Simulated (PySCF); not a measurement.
One ligand changed at a time: Mo(CO)5L. All species are isolated molecules in the gas phase. One relaxed conformer stands for each flexible species; it need not be the lowest. Multiplicities are imposed; where one is given, others were not computed. Strings in code marks are SMILES.

The LUMO from two functionals at the same geometries (BP86-D3(BJ)/def2-SVP), both in PySCF: PBE-D3(BJ)/def2-TZVP and TPSSh-D3(BJ)/def2-TZVP. 

```
species                            PBE-D3(BJ)/def2-TZVP (eV)  TPSSh-D3(BJ)/def2-TZVP (eV)
---------------------------------  -------------------------  ---------------------------
L = NH3 ([Mo(CO)5(NH3)])                               -2.93                        -2.52
L = H2O ([Mo(CO)5(H2O)])                               -3.31                        -2.89
L = CNH ([Mo(CO)5(CNH)])                               -2.52                        -2.09
L = N2 ([Mo(CO)5(N2)])                                 -3.13                        -2.68
L = CS                                                 -3.31                        -2.93
L = H2S                                                -2.98                        -2.55
L = O(CH3)2                                            -3.03                        -2.61
ligand removed ([Mo(CO)5])                             -4.21                        -3.79
free ligand CS (`[C-]#[S+]`)                           -3.44                        -2.92
free ligand pyridine (`n1ccccc1`)                      -1.86                        -1.33
```

Over these rows, drawn at random from the members with no instability flagged (it was tested for open shells, ions and some series alone), PBE minus TPSSh-D3(BJ): mean -0.44 eV, from -0.53 eV to -0.38 eV.
